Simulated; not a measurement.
A run for the program: R-BHLYP/def2-TZVPPD on H2S (SMILES S) with ghost functions. Files ending in .json are basis or fitting sets from the Basis Set Exchange.

Input:
```yaml
crystal:
  periodic: [false, false, false]
  atoms:
    - {symbol: S, position_ang: [0.12225187, 0.46331974, 0.72926504]}
    - {symbol: H, position_ang: [0.65053172, 0.15305370, 1.92706212]}
    - {symbol: H, position_ang: [1.24509591, 0.13301200, 0.07201142]}
basis:
  gaussian:
    orbitals: def2-TZVPPD.json
    ghost_atoms:
      - {symbol: C, position_ang: [1.16594704, 0.18775424, 4.52912918]}
      - {symbol: C, position_ang: [0.06787073, -0.55154092, 4.41981941]}
      - {symbol: C, position_ang: [-1.30512138, -0.02055991, 4.15989976]}
      - {symbol: H, position_ang: [1.13261357, 1.26805038, 4.44008294]}
      - {symbol: H, position_ang: [2.13406175, -0.25820053, 4.71755349]}
      - {symbol: H, position_ang: [0.15174604, -1.63080610, 4.51711498]}
      - {symbol: H, position_ang: [-1.98916019, -0.29577854, 4.96750440]}
      - {symbol: H, position_ang: [-1.30341924, 1.06617025, 4.06655403]}
      - {symbol: H, position_ang: [-1.71909113, -0.44486822, 3.24049656]}
hamiltonian:
  xc: {name: BHLYP}
scf: {lower_state_search: off}
```

It printed:

```
WARN dft: RAYON_NUM_THREADS=1 ignored (pool sized by the plan → 1); use --threads N
Functional definition: BHLYP
these checks for a lower state are left out or cut short: stability, starts, cluster_reference, orbital_swaps, neighbouring_geometries, increment
integrals: 0.23 GiB planned
1268 factors; their error is unknown
mean field: 1.94 GiB planned
mean field evaluation 1: about -10867.8401 eV, gradient 1.1e1 eV
mean field evaluation 2: about -10868.0822 eV, gradient 8.1e0 eV
mean field evaluation 4: about -10868.2151 eV, gradient 2.1e-1 eV
mean field evaluation 8: about -10868.2796 eV, gradient 1.9e-2 eV
mean field -10868.27958805 eV, -399.4019080764 hartree, gradient 3.6e-6 eV, S^2 0.000000; 0 other end points of the search recorded, 0 dependent functions left out
reference -10868.27973734 eV, -399.4019135626 hartree; 9, 9 occupied and 289, 289 virtual orbitals, 1268 factors
Total energy: -10868.27973734 eV, -399.4019135626 hartree
Checks for a lower state left out: stability, starts, cluster_reference, orbital_swaps, neighbouring_geometries, increment
```

The run converged.

Cost: about 3 core-seconds (a rough figure).
